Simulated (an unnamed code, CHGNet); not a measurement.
Elastic constant C44 (GPa) of 21 elemental metals, computed with the machine-learned potential CHGNet 0.3.0 (trained on PBE and PBE+U data) and with r²SCAN in the unnamed code (PAW). The set holds measured phases with no doubt noted on the run or the magnetic state but for the caveats below. 5 more of the class have both values but aren't in it, for one of these reasons: built or high-temperature cells, doubts on the run or the magnetic state, unlike cells, values of zero, layered or molecular crystals. Solids without a value at one level (not run, failed, or a magnetic order lost), or held back for tests, aren't counted.

All rows, in order of the shift (worked out from unrounded values):

| solid | CHGNet 0.3.0 | r²SCAN | shift (%) |
|---|---|---|---|
| bcc Rb | 2.53 | 1.87 | -26 |
| bcc K | 3.59 | 2.68 | -25 |
| bcc Li | 10.7 | 11.3 | +5.7 |
| fcc Sr | 8.14 | 8.93 | +9.7 |
| bcc Ba | 7.68 | 9.36 | +22 |
| fcc Pt | 46.4 | 58.7 | +27 |
| fcc Pd | 47.0 | 60.1 | +28 |
| fcc Ca | 9.90 | 17.4 | +75 |
| fcc Cu | 53.1 | 93.7 | +76 |
| hcp Tl | 3.31 | 7.18 | +117 |
| fcc Ag | 20.6 | 45.7 | +122 |
| fcc Rh | 84.2 | 197 | +134 |
| fcc Ir | 93.5 | 277 | +196 |
| hcp Mg | 7.34 | 22.2 | +203 |
| hcp Zn | 14.1 | 43.6 | +209 |
| hcp Y | 7.51 | 23.3 | +210 |
| fcc Au | 8.88 | 31.7 | +257 |
| hcp Zr | 8.01 | 34.4 | +330 |
| fcc Pb | 3.44 | 17.1 | +395 |
| fcc Al | 6.68 | 40.4 | +504 |
| hcp Os | 45.6 | 276 | +506 |

The shift from CHGNet 0.3.0 to r²SCAN has a median of +122 %, and eight in ten lie between +5.7 % and +395 %; r²SCAN is the larger in 19 of 21. Each level is at its own cell, so the shift holds the change of volume too.

The unnamed code's runs of these crystals have no spin polarisation. A magnetic state wasn't tried for fcc Pd, fcc Pt, hcp Y, fcc Rh with meta-GGA or hybrid levels, which favour moments.

Spin–orbit coupling is left out, also for the solids with elements from indium on (fcc Pt, hcp Os, bcc Ba, hcp Tl, fcc Ir, fcc Pb, fcc Au); its size isn't shown.

Each level is taken at its own relaxed cell. The unnamed code's density-functional and Hartree–Fock values are scalar-relativistic unless marked +SOC, with PAW data made under PBE.

The unnamed code is a quantum-chemistry and plane-wave program.
